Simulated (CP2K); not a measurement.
# C2F3N (cyanotrifluoromethane): MP2/cc-pVDZ

What is the vertical ionisation energy of C2F3N (cyanotrifluoromethane) at MP2/cc-pVDZ? 

The calculation is run with CP2K 2026.2.

1 further run of the same task is left out (set aside as unsound or not needed).

### 1 The system as given

The species is C2F3N (6 atoms), meant as a singlet with charge 0. As SMILES, `N#CC(F)(F)F`. The shape is that of a PBE0-D4/def2-TZVP optimisation.

Bond lengths: N1–C2 1.146 Å, C2–C3 1.481 Å, C3–F4 1.326 Å, C3–F5 1.326 Å, C3–F6 1.326 Å. Angles: N1–C2–C3 180.0°, C2–C3–F4 110.1°, C2–C3–F5 110.1°, C2–C3–F6 110.1°, F4–C3–F5 108.8°, F4–C3–F6 108.8°, F5–C3–F6 108.8°.

### 2 The energy at MP2/cc-pVDZ

Input file molecule.xyz:

```xyz
6

N      1.022100    -1.705100     0.893500
C      0.486200    -0.810600     0.417800
C     -0.206400     0.345600    -0.197200
F     -1.316000    -0.055800    -0.802300
F      0.581500     0.927000    -1.091500
F     -0.525200     1.234800     0.733600
```

Input file qs.inp:

```
&global
 project qs
 run_type ENERGY
 print_level MEDIUM
&end global

&force_eval
 method Quickstep
 &dft
  basis_set_file_name ./cc_pvdz.basis
  potential_file_name POTENTIAL
  charge 0
  multiplicity 1
  &qs
   method GAPW
   eps_default 1.0E-10
  &end qs
  &mgrid
   cutoff 280
   rel_cutoff 50
   ngrids 4
  &end mgrid
  &poisson
   periodic NONE
   poisson_solver MULTIPOLE
  &end poisson
  &scf
   scf_guess ATOMIC
   eps_scf 1.0E-06
   max_scf 50
   &ot ON
    minimizer DIIS
    preconditioner FULL_ALL
   &end ot
   &outer_scf
    eps_scf 1.0E-06
    max_scf 8
   &end outer_scf
  &end scf
  &xc
   &xc_functional NONE
   &end xc_functional
   &hf
    fraction 1
    &screening
     eps_schwarz 1.0E-10
     screen_on_initial_p F
    &end screening
    &interaction_potential
     potential_type COULOMB
    &end interaction_potential
    &memory
     max_memory 1050
    &end memory
   &end hf
   &wf_correlation
    &mp2
     method DIRECT_CANONICAL
    &end mp2
    memory 900
   &end wf_correlation
  &end xc
  &print
   &moments
    periodic F
    reference COM
    max_moment 1
   &end moments
   &mo_cubes
    nlumo 1
    nhomo -1
    write_cube F
   &end mo_cubes
   &lowdin ON
   &end lowdin
   &hirshfeld OFF
   &end hirshfeld
  &end print
 &end dft
 &subsys
  &cell
   abc [angstrom] 9.3 9.9 9
   periodic NONE
  &end cell
  &topology
   coord_file_name molecule.xyz
   coord_file_format XYZ
   &center_coordinates
   &end center_coordinates
  &end topology
  &kind N
   basis_set cc-pVDZ
   potential ALL
   lebedev_grid 194
   radial_grid 100
  &end kind
  &kind C
   basis_set cc-pVDZ
   potential ALL
   lebedev_grid 194
   radial_grid 100
  &end kind
  &kind F
   basis_set cc-pVDZ
   potential ALL
   lebedev_grid 194
   radial_grid 100
  &end kind
 &end subsys
&end force_eval
```

Run with:

```console
$ OMP_NUM_THREADS=1 cp2k.psmp -i qs.inp > qs.out 2>&1
```

The program printed:

```text
CP2K| version string:                                       CP2K version 2026.2
[...]
 GLOBAL| Method name                                                        CP2K
[...]
 GLOBAL| Run type                                                         ENERGY
[...]
 DFT| Spin restricted Kohn-Sham (RKS) calculation                            RKS
 DFT| Multiplicity                                                             1
[...]
 DFT| Charge                                                                   0
[...]
 QS| Method:                                                                GAPW
[...]
 QS| Density cutoff [a.u.]:                                                140.0
[...]
 QS| Relative density cutoff [a.u.]:                                        25.0
[...]
                             - Atoms:                                          6
[...]
                             - Spherical basis functions:                     84
[...]
 Number of electrons:                                                         46
[...]
     1 OT DIIS     0.15E+00    5.1     0.29700316      -410.7751370864 -4.11E+02
[...]
     7 OT DIIS     0.15E+00    0.3     0.00000035      -428.5031812673 -6.40E-10
  *** SCF run converged in     7 steps ***
[...]
  Overlap energy of the core charge distribution:               0.00003424158602
  Self energy of the core charge distribution:               -419.71523903568158
  Core Hamiltonian energy:                                    -36.51911297689624
  Hartree energy:                                              64.04038807669194
  Exchange-correlation energy:                                  0.00000000000000
  Hartree-Fock Exchange energy:                               -47.18465370170562
[...]
                     Mulliken Population Analysis
 #  Atom  Element  Kind  Atomic population                           Net charge
       1     N        1          7.115035                             -0.115035
       2     C        2          6.098498                             -0.098498
       3     C        2          5.078318                              0.921682
       4     F        3          9.235963                             -0.235963
       5     F        3          9.236090                             -0.236090
       6     F        3          9.236095                             -0.236095
 # Total charge                             46.000000                 -0.000000
[...]
  Dipole moment [Debye]
    X= -0.5750722E+00 Y=  0.9564608E+00 Z= -0.5117092E+00  Total=      1.2277506
[...]
 HOMO - LUMO gap [eV] :   18.271866
[...]
 ENERGY| Total FORCE_EVAL ( QS ) energy [hartree]           -429.475558547867649
[...]
```

Wall time 29 s (1 thread of Arm Neoverse V1, shared host); peak memory 0.49 GiB.

### 3 The doublet cation at the same level

Input file gas.inp:

```
&GLOBAL
  PROJECT_NAME gas
  RUN_TYPE ENERGY
  PRINT_LEVEL MEDIUM
&END

&FORCE_EVAL
  METHOD QS
  &DFT
    BASIS_SET_FILE_NAME ./cc_pvdz.basis
    POTENTIAL_FILE_NAME POTENTIAL
    CHARGE 1
    MULTIPLICITY 2
    UKS T
    &QS
      METHOD GAPW
      EPS_DEFAULT 1.0E-10
    &END
    &MGRID
      CUTOFF 280
      REL_CUTOFF 50
      NGRIDS 4
    &END
    &POISSON
      PERIODIC NONE
      POISSON_SOLVER MULTIPOLE
    &END
    &SCF
      SCF_GUESS ATOMIC
      EPS_SCF 1.0E-06
      MAX_SCF 40
      &OT
        MINIMIZER CG
        PRECONDITIONER FULL_ALL
      &END
      &OUTER_SCF
        EPS_SCF 1.0E-06
        MAX_SCF 5
      &END
    &END
    &XC
      &XC_FUNCTIONAL NONE
      &END
      &HF
        FRACTION 1
        &SCREENING
          EPS_SCHWARZ 1.0E-10
        &END
        &MEMORY
          MAX_MEMORY 1050
        &END
      &END
      &WF_CORRELATION
        &MP2
          METHOD DIRECT_CANONICAL
        &END
        MEMORY 900
      &END
    &END
    &PRINT
      &MOMENTS
        PERIODIC F
        REFERENCE COM
        MAX_MOMENT 1
      &END
      &MO_CUBES
        NLUMO 5
        NHOMO -1
        WRITE_CUBE F
      &END
      &LOWDIN ON
      &END
      &HIRSHFELD OFF
      &END
      &MO_MOLDEN ON
        NDIGITS 8
        NLUMO 5
      &END
    &END
  &END
  &SUBSYS
    &CELL
      ABC 9.3 9.9 9
      PERIODIC NONE
    &END
    &COORD
      UNIT bohr
      N      1.9314891    -3.2221720     1.6884703
      C      0.9187848    -1.5318120     0.7895276
      C     -0.3900395     0.6530893    -0.3726540
      F     -2.4868796    -0.1054467    -1.5161273
      F      1.0988757     1.7517761    -2.0626361
      F     -0.9924842     2.3334338     1.3863031
    &END
    &TOPOLOGY
      &CENTER_COORDINATES
      &END
    &END
    &KIND N
      BASIS_SET cc-pVDZ
      POTENTIAL ALL
      LEBEDEV_GRID 194
      RADIAL_GRID 100
    &END
    &KIND C
      BASIS_SET cc-pVDZ
      POTENTIAL ALL
      LEBEDEV_GRID 194
      RADIAL_GRID 100
    &END
    &KIND F
      BASIS_SET cc-pVDZ
      POTENTIAL ALL
      LEBEDEV_GRID 194
      RADIAL_GRID 100
    &END
  &END
&END
```

Run with:

```console
$ OMP_NUM_THREADS=1 cp2k.psmp -i gas.inp > gas.out 2>&1
```

The program printed, cut to the lines that bear on the results:

```text
CP2K| version string:                                       CP2K version 2026.2
[...]
 GLOBAL| Method name                                                        CP2K
[...]
 GLOBAL| Run type                                                         ENERGY
[...]
 DFT| Spin unrestricted (spin-polarized) Kohn-Sham calculation               UKS
 DFT| Multiplicity                                                             2
[...]
 DFT| Charge                                                                   1
[...]
 QS| Method:                                                                GAPW
[...]
 QS| Density cutoff [a.u.]:                                                140.0
[...]
 QS| Relative density cutoff [a.u.]:                                        25.0
[...]
                             - Atoms:                                          6
[...]
                             - Spherical basis functions:                     84
[...]
 Number of electrons:                                                         23
[...]
     1 OT CG       0.15E+00    5.2     0.15598649      -409.0524979936 -4.09E+02
[...]
    16 OT CG       0.80E+00    0.5     0.00000061      -428.0327160712 -2.27E-09
  *** SCF run converged in    16 steps ***
[...]
  Overlap energy of the core charge distribution:               0.00003424158552
  Self energy of the core charge distribution:               -419.71523903568158
  Core Hamiltonian energy:                                    -36.95374461140077
  Hartree energy:                                              64.64634098377596
  Exchange-correlation energy:                                  0.00000000000000
  Hartree-Fock Exchange energy:                               -46.86492399627090
[...]
 WARNING : did not converge in ot_eigensolver
 number of iterations          299  exceeded maximum
 current gradient / target gradient   1.6178836144867159E-004  /    1.0000000000000001E-005
[...]
 WARNING : did not converge in ot_eigensolver
 number of iterations          299  exceeded maximum
 current gradient / target gradient   2.1377741856150895E-004  /    1.0000000000000001E-005
[...]
  Dipole moment [Debye]
    X=  0.2447180E+01 Y= -0.4128839E+01 Z=  0.2168576E+01  Total=      5.2667559
[...]
 HOMO - LUMO gap [eV] :   12.691824
[...]
 ENERGY| Total FORCE_EVAL ( QS ) energy [hartree]           -428.946875400148429
[...]
```

Wall time 71 s (1 thread of Arm Neoverse V1, shared host); peak memory 0.51 GiB.

### 4 What came out

Level: MP2/cc-pVDZ.

| quantity | value |
| --- | --- |
| singlet C2F3N: total energy | -429.47556 Eh |
| singlet C2F3N: dipole moment (of the density that the program reports) | 1.23 D |
| singlet C2F3N: HOMO energy (Hartree–Fock orbitals) | -14.39 eV |
| singlet C2F3N: LUMO energy (Hartree–Fock orbitals) | 3.88 eV |
| singlet C2F3N: HOMO–LUMO gap (Hartree–Fock orbitals) | 18.27 eV |
| singlet C2F3N: correlation energy | -972.4 mEh |
| doublet cation: total energy | -428.94688 Eh |
| doublet cation: HOMO energy (Hartree–Fock orbitals) (highest over α and β) | -24.10 eV |
| doublet cation: LUMO energy (Hartree–Fock orbitals) (lowest over α and β) | -11.40 eV |
| doublet cation: correlation energy | -914.2 mEh |
| doublet cation: ⟨S²⟩ of the reference determinant | 0.755 |
| vertical ionisation energy (to the doublet cation) | 14.386 eV |

In words: The vertical ionisation energy comes to 14.39 eV (1388 kJ/mol).
